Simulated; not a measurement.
Input file for the program: R-BLYP/def2-TZVPPD on C2H6O (SMILES CCO). Files ending in .json are basis or fitting sets from the Basis Set Exchange.

Input:
```yaml
crystal:
  periodic: [false, false, false]
  atoms:
    - {symbol: C, position_ang: [-1.36065414, 0.48160481, 3.72127924]}
    - {symbol: C, position_ang: [0.09426374, 0.11886323, 3.96995420]}
    - {symbol: O, position_ang: [0.44544634, -1.15231049, 3.43495114]}
    - {symbol: H, position_ang: [-1.60590960, 1.43892241, 4.18769738]}
    - {symbol: H, position_ang: [-2.02071091, -0.28402803, 4.13166033]}
    - {symbol: H, position_ang: [-1.56487460, 0.56948640, 2.65098308]}
    - {symbol: H, position_ang: [0.75355117, 0.90082974, 3.57122237]}
    - {symbol: H, position_ang: [0.28979953, 0.04723549, 5.04090263]}
    - {symbol: H, position_ang: [0.34459248, -1.11338291, 2.47777074]}
basis:
  gaussian:
    orbitals: def2-TZVPPD.json
hamiltonian:
  xc: {name: BLYP}
scf: {lower_state_search: off}
```

Q: What total energy does the run end on?

A: -155.0447 hartree.
